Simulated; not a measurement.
`FCCCS` + H₂ → `CCCF` + H₂S  (hydrogenolysis of a C–S bond)

Isolated molecules relaxed with PBE0-D4/def2-TZVP; ΔE leaves out vibrations. CCSD(T)/CBS is the MP2 limit (def2-TZVPP, def2-QZVPP) plus CCSD(T) − MP2 in def2-TZVPP, frozen cores. This one scheme is used for every species. Functionals use def2-TZVPP. B3LYP here is the variant with VWN-RPA as its local correlation; programs differ in this. Each species was taken in one conformer, which may not be the lowest.

`FCCCS`:

Cartesian coordinates in Å:
```
F -1.701 1.406 0.171
C -0.651 0.896 0.921
C -0.304 -0.487 0.436
C 0.177 -0.526 -1.005
S 1.734 0.350 -1.312
H 0.196 1.578 0.810
H -0.970 0.878 1.967
H 0.461 -0.903 1.101
H -1.189 -1.126 0.531
H 0.273 -1.554 -1.356
H -0.549 -0.032 -1.655
H 2.523 -0.479 -0.608
```

H₂:

```xyz
2

H    -0.316    0.152    0.128
H     0.316   -0.152   -0.128
```

`CCCF`:

```xyz
11

C    -0.935   -0.748   -0.474
C     0.493   -0.351   -0.145
C     0.596    1.003    0.510
F    -0.071    1.003    1.726
H    -1.549   -0.774    0.428
H    -0.974   -1.736   -0.936
H    -1.392   -0.037   -1.168
H     0.954   -1.093    0.514
H     1.102   -0.321   -1.056
H     0.139    1.781   -0.111
H     1.637    1.273    0.709
```

H₂S:

Cartesian coordinates in Å:
```
S -0.018 0.619 0.004
H 0.783 -0.283 -0.582
H -0.765 -0.337 0.578
```

```tsv
level	ΔE (kJ/mol)	difference from CCSD(T)/CBS
B97M-V	-75.3	-7.3
B3LYP-D4	-69.5	-1.5
ωB97X-V	-69.4	-1.4
r2SCAN0	-73.1	-5.1
RPA@PBE/def2-TZVPP	-70.5	-2.5
HF/def2-SVP	-100.2	-32.2
CCSD(T)/def2-SVP	-77.8	-9.8
MP2/def2-TZVPP	-64.8	3.2
CCSD/def2-TZVPP	-77.1	-9.1
MP2/CBS(def2)	-61.6	6.4
CCSD(T)/CBS	-68.0	0
```

Largest T1 diagnostic among the species: 0.010.

From PBE to PBE0 (25 % exact exchange), in def2-TZVPP and without D4, ΔE moves by −4.1 kJ/mol. In def2-TZVPP, CCSD(T) changes the Hartree–Fock value by +22.4 kJ/mol (the triples alone add +5.8 kJ/mol) and MP2 changes it by +28.9 kJ/mol.

CCSD(T)/CBS has its own doubt, a few kJ/mol and more with outer-core shells, so smaller differences from it don't rank the levels.

Wall times of runs on species here (2 to 12 atoms): PBE0-D4/def2-TZVPP single point (4 runs), 0.05 to 2.1 s each on 2 to 4 threads; B3LYP-D4/def2-TZVPP single point (4 runs), 0.1 to 3.4 s each on 2 to 4 threads; B97M-V/def2-TZVPP single point (4 runs), 0.15 to 11 s each on 2 to 4 threads; CCSD(T)/def2-QZVPP single point (2 runs), 0.15 to 8 s each on 2 threads; MP2/def2-QZVPP single point (2 runs), 13 to 19 s each on 4 threads; PBE0-D4/def2-TZVP vibrational analysis (4 runs), 0.15 s to 2.9 min each on 2 to 4 threads. They ran on Intel Xeon Platinum 8175M or Intel Xeon Platinum 8488C (where recorded). Some hosts were shared, and the program was a development build.
